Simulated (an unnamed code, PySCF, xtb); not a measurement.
Complex: HF (SMILES F) (first 2 atoms) with HF (SMILES F); geometry from B3LYP-D3(BJ)/def2-TZVP.
(charge 0, multiplicity 1):
| atom | x (Å) | y (Å) | z (Å) |
|---|---|---|---|
| F | -0.0844 | 0.7166 | -0.1492 |
| H | -0.0478 | 0.5509 | 0.7670 |
| F | 0.3556 | -0.0659 | 2.4152 |
| H | 1.0305 | -0.7027 | 2.4125 |

Counterpoise-corrected where a basis set is named; no monomer relaxation. Rows marked so take none.

Rows in 3-21G carry no dispersion term and start afresh at each structure.

The values were computed with the unnamed code (Gaussian orbitals); PySCF for 3-21G rows, the dispersion terms; xtb for the GFN methods.

### Question
One of these levels gives -222.4 meV for the interaction energy. Which one is it?
A. SVWN5/def2-TZVPPD
B. GFN-FF
C. HF/3-21G (no counterpoise)
D. r2SCAN-D3(BJ)/def2-TZVPPD

### Answer
D, r2SCAN-D3(BJ)/def2-TZVPPD. The others give -200.3 (GFN-FF), -473.0 (HF/3-21G (no counterpoise)), -324.5 (SVWN5/def2-TZVPPD)

The unnamed code is an electronic-structure program.
